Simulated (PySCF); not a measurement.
# FCI/STO-6G run of BCl (SMILES [B]Cl)

Aim: the vertical singlet–triplet gap of BCl at FCI/STO-6G, from 2 runs. The job is set up through a Python script.

Program for the calculation: PySCF 2.14.0.

17 further runs of the same task are left out: 7 that didn't finish, 10 set aside as unsound or not needed.

### Step 1. The structure to begin with

The species is BCl (2 atoms), meant as a singlet with charge 0. SMILES: `[B]Cl`. The shape is that of a PBE0-D4/def2-TZVP optimisation.

Bond lengths: B1–Cl2 1.718 Å.

### Step 2. The energy at FCI/STO-6G

The input, input.py:

```python
from pyscf import gto, scf, mcscf
from pyscf import fci

system = gto.Mole()
system.atom = '''
B        0.000000       0.000000      -0.069660
Cl       0.000000       0.000000       1.648190
'''
system.max_memory = 1860
system.spin = 0
system.charge = 0
system.verbose = 4
system.basis = 'sto-6g'
system.build()

hf = scf.RHF(system)
hf.conv_tol = 1e-10
hf.kernel()
if not hf.converged:
    hf = hf.newton().run(hf.mo_coeff, hf.mo_occ)

cas = mcscf.CASCI(hf, hf.mo_coeff.shape[-1] - 6, (system.nelec[0] - 6, system.nelec[1] - 6))  # full CI above the frozen core
cas.fcisolver = fci.direct_spin0.FCI(system)  # even spin states alone
cas.kernel()
print('<S^2> = %.4f' % cas.fcisolver.spin_square(cas.ci, cas.ncas, cas.nelecas)[0])
e_tot = cas.e_tot
print('Final energy', e_tot)
```

Run with:

```sh
$ OMP_NUM_THREADS=1 python input.py
```

What it wrote:

```text
PySCF version 2.14.0

[INPUT] num. atoms = 2
[INPUT] num. electrons = 22
[INPUT] charge = 0
[INPUT] spin (= nelec alpha-beta = 2S) = 0
[INPUT] symmetry False subgroup None
[INPUT] Mole.unit = angstrom
[INPUT] Symbol           X                Y                Z      unit          X                Y                Z       unit  Magmom
[INPUT]  1 B      0.000000000000   0.000000000000  -0.069660000000 AA    0.000000000000   0.000000000000  -0.131638321837 Bohr   0.0
[INPUT]  2 Cl     0.000000000000   0.000000000000   1.648190000000 AA    0.000000000000   0.000000000000   3.114627701247 Bohr   0.0

nuclear repulsion = 26.183929288471
number of shells = 8
number of NR pGTOs = 84
number of NR cGTOs = 14
basis = sto-6g
ecp = {}

******** <class 'pyscf.scf.hf.RHF'> ********
method = RHF
initial guess = minao
damping factor = 0
level_shift factor = 0
DIIS = <class 'pyscf.scf.diis.CDIIS'>
diis_start_cycle = 1
diis_space = 8
diis_damp = 0
SCF conv_tol = 1e-10
SCF conv_tol_grad = None
SCF max_cycles = 50
direct_scf = True
direct_scf_tol = 1e-13
Set gradient conv threshold to 1e-05
Initial guess from minao.
init E= -482.303626974767
  HOMO = -0.195081913053202  LUMO = 0.173364623310141  gap/eV = 10.02594
cycle= 1 E= -482.473306308295  delta_E= -0.17  |g|= 0.224  |ddm|= 1.62
  HOMO = -0.336891519027484  LUMO = 0.188169621295531  gap/eV = 14.28764
cycle= 2 E= -482.501246514806  delta_E= -0.0279  |g|= 0.0484  |ddm|= 0.638
  HOMO = -0.301899899959462  LUMO = 0.2341424665974  gap/eV = 14.58646
cycle= 3 E= -482.502551101258  delta_E= -0.0013  |g|= 0.0132  |ddm|= 0.0912
  HOMO = -0.30315060768103  LUMO = 0.234285721593175  gap/eV = 14.62439
cycle= 4 E= -482.502727444136  delta_E= -0.000176  |g|= 0.00192  |ddm|= 0.0646
  HOMO = -0.302968308789598  LUMO = 0.234041825723377  gap/eV = 14.61279
cycle= 5 E= -482.502731378136  delta_E= -3.93e-06  |g|= 0.000308  |ddm|= 0.00839
  HOMO = -0.303061853499239  LUMO = 0.234131293995425  gap/eV = 14.61777
cycle= 6 E= -482.502731428868  delta_E= -5.07e-08  |g|= 3.05e-05  |ddm|= 0.000858
  HOMO = -0.303050467755261  LUMO = 0.234121184967225  gap/eV = 14.61719
cycle= 7 E= -482.502731429816  delta_E= -9.48e-10  |g|= 7.87e-07  |ddm|= 0.000111
  HOMO = -0.303050542553774  LUMO = 0.234120911604114  gap/eV = 14.61718
cycle= 8 E= -482.502731429816  delta_E= -1.71e-13  |g|= 9.75e-08  |ddm|= 1.75e-06
  HOMO = -0.303050579606884  LUMO = 0.234120930395583  gap/eV = 14.61718
Extra cycle  E= -482.502731429816  delta_E=    0  |g|= 3.4e-08  |ddm|= 2.18e-07
converged SCF energy = -482.502731429816

******** <class 'pyscf.mcscf.casci.CASCI'> ********
CAS (5e+5e, 8o), ncore = 6, nvir = 0
natorb = False
canonicalization = True
sorting_mo_energy = False
******** <class 'pyscf.fci.direct_spin0.FCISolver'> ********
max. cycles = 100
conv_tol = 1e-10
davidson only = False
linear dependence = 1e-14
level shift = 0.001
max iter space = 12
nroots = 1
pspace_size = 400
spin = None
Density matrix diagonal elements [1.99638438 1.96987112 1.98798205 1.98798205 1.87666392 0.07842885
 0.07842885 0.02425879]
CASCI converged
CASCI E = -482.568330437803  E(CI) = -23.6306351127486  S^2 = 0.0000000
<S^2> = 0.0000
Final energy -482.5683304378028
```

Wall time 0.78 s (1 thread of Arm Neoverse V2, shared host); peak memory 0.12 GiB.

### Step 3. The triplet

The input, run.py:

```python
from pyscf import gto, scf, mcscf

molecule = gto.M(
    atom='B -0.000000 -0.000000 -0.069660; Cl 0.000000 0.000000 1.648190',
    basis='sto-6g',
    spin=2,
    max_memory=1860,
    verbose=4,
    charge=0,
)

mf = scf.ROHF(molecule)
mf.conv_tol = 1e-10
mf.kernel()
if not mf.converged:
    mf = mf.newton().run(mf.mo_coeff, mf.mo_occ)

cas = mcscf.CASCI(mf, mf.mo_coeff.shape[-1] - 6, (molecule.nelec[0] - 6, molecule.nelec[1] - 6))  # full CI above the frozen core
cas.fix_spin_(ss=2.0)
cas.kernel()
e_tot = cas.e_tot
print('Final energy', e_tot)
```

Run with:

```sh
$ OMP_NUM_THREADS=1 python run.py
```

What it wrote:

```text
PySCF version 2.14.0

[INPUT] num. atoms = 2
[INPUT] num. electrons = 22
[INPUT] charge = 0
[INPUT] spin (= nelec alpha-beta = 2S) = 2
[INPUT] symmetry False subgroup None
[INPUT] Mole.unit = angstrom
[INPUT] Symbol           X                Y                Z      unit          X                Y                Z       unit  Magmom
[INPUT]  1 B      0.000000000000   0.000000000000  -0.069660000000 AA    0.000000000000   0.000000000000  -0.131638321837 Bohr   0.0
[INPUT]  2 Cl     0.000000000000   0.000000000000   1.648190000000 AA    0.000000000000   0.000000000000   3.114627701247 Bohr   0.0

nuclear repulsion = 26.183929288471
number of shells = 8
number of NR pGTOs = 84
number of NR cGTOs = 14
basis = sto-6g
ecp = {}

******** <class 'pyscf.scf.rohf.ROHF'> ********
method = ROHF
initial guess = minao
damping factor = 0
level_shift factor = 0
DIIS = <class 'pyscf.scf.diis.CDIIS'>
diis_start_cycle = 1
diis_space = 8
diis_damp = 0
SCF conv_tol = 1e-10
SCF conv_tol_grad = None
SCF max_cycles = 50
direct_scf = True
direct_scf_tol = 1e-13
num. doubly occ = 10  num. singly occ = 2
Set gradient conv threshold to 1e-05
init E= -482.303626974766

WARN: HOMO 0.173364623310142 >= LUMO 0.173364623310144

cycle= 1 E= -482.428223832945  delta_E= -0.125  |g|= 0.157  |ddm|= 1.64
  HOMO = 0.0272315039787257  LUMO = 0.237249640677511  gap/eV = 5.71488
cycle= 2 E= -482.463242623921  delta_E= -0.035  |g|= 0.0446  |ddm|= 0.417
  HOMO = 0.0538990089735618  LUMO = 0.259636345040169  gap/eV = 5.59840
cycle= 3 E= -482.467111151456  delta_E= -0.00387  |g|= 0.00797  |ddm|= 0.187
  HOMO = 0.0496322869336022  LUMO = 0.256510132091077  gap/eV = 5.62943
cycle= 4 E= -482.467184448499  delta_E= -7.33e-05  |g|= 0.00154  |ddm|= 0.0205
  HOMO = 0.0502012251125369  LUMO = 0.257039883901412  gap/eV = 5.62837
cycle= 5 E= -482.467186571496  delta_E= -2.12e-06  |g|= 0.000373  |ddm|= 0.00385
  HOMO = 0.0501809212168818  LUMO = 0.257051090439345  gap/eV = 5.62922
cycle= 6 E= -482.467186709452  delta_E= -1.38e-07  |g|= 0.000101  |ddm|= 0.00128
  HOMO = 0.0501938783581271  LUMO = 0.257067502393343  gap/eV = 5.62932
cycle= 7 E= -482.467186724223  delta_E= -1.48e-08  |g|= 4.33e-05  |ddm|= 0.000429
  HOMO = 0.0501860572327294  LUMO = 0.257064477994277  gap/eV = 5.62945
cycle= 8 E= -482.467186726804  delta_E= -2.58e-09  |g|= 1.69e-06  |ddm|= 0.000137
  HOMO = 0.0501866768588402  LUMO = 0.257065206349266  gap/eV = 5.62945
cycle= 9 E= -482.467186726807  delta_E= -2.61e-12  |g|= 5.56e-07  |ddm|= 5.24e-06
  HOMO = 0.0501868150646954  LUMO = 0.257065319346213  gap/eV = 5.62945
Extra cycle  E= -482.467186726807  delta_E= -5.12e-13  |g|= 9.52e-08  |ddm|= 1.58e-06
converged SCF energy = -482.467186726807

******** <class 'pyscf.mcscf.casci.CASCI'> ********
CAS (6e+4e, 8o), ncore = 6, nvir = 0
natorb = False
canonicalization = True
sorting_mo_energy = False
******** <class 'pyscf.fci.addons.SpinPenaltyFCISolver'> ********
max. cycles = 200
conv_tol = 1e-08
davidson only = True
linear dependence = 1e-12
level shift = 0.001
max iter space = 12
nroots = 1
pspace_size = 400
spin = None
Density matrix diagonal elements [1.99668708 1.9787827  1.99675416 1.97870919 0.99901626 1.00269182
 0.02694331 0.02041549]
CASCI converged
CASCI E = -482.494852468355  E(CI) = -23.5575071758560  S^2 = 2.0000000
Final energy -482.4948524683555
```

Run time: 0.86 s. Hardware: 1 thread of Arm Neoverse V2, shared host; peak memory 0.12 GiB.

### Step 4. Outcome

At FCI/STO-6G, 6 core orbitals frozen:

| quantity | value |
| --- | --- |
| singlet: total energy | -482.56833 Eh |
| singlet: dipole moment (Hartree–Fock density) | 0.34 D |
| singlet: HOMO energy (Hartree–Fock orbitals) | -8.25 eV |
| singlet: LUMO energy (Hartree–Fock orbitals) | 6.37 eV |
| singlet: HOMO–LUMO gap (Hartree–Fock orbitals) | 14.62 eV |
| singlet: correlation energy (6 core orbitals frozen) | -65.6 mEh |
| triplet: total energy | -482.49485 Eh |
| triplet: dipole moment (Hartree–Fock density) | 2.00 D |
| triplet: correlation energy (6 core orbitals frozen) | -27.7 mEh |
| vertical energy of the triplet above the singlet | 1.999 eV |

**Reading.** At this shape the triplet lies 2.00 eV (46 kcal/mol) above the singlet. In a minimal basis such a difference can be off by several eV, whatever the method.
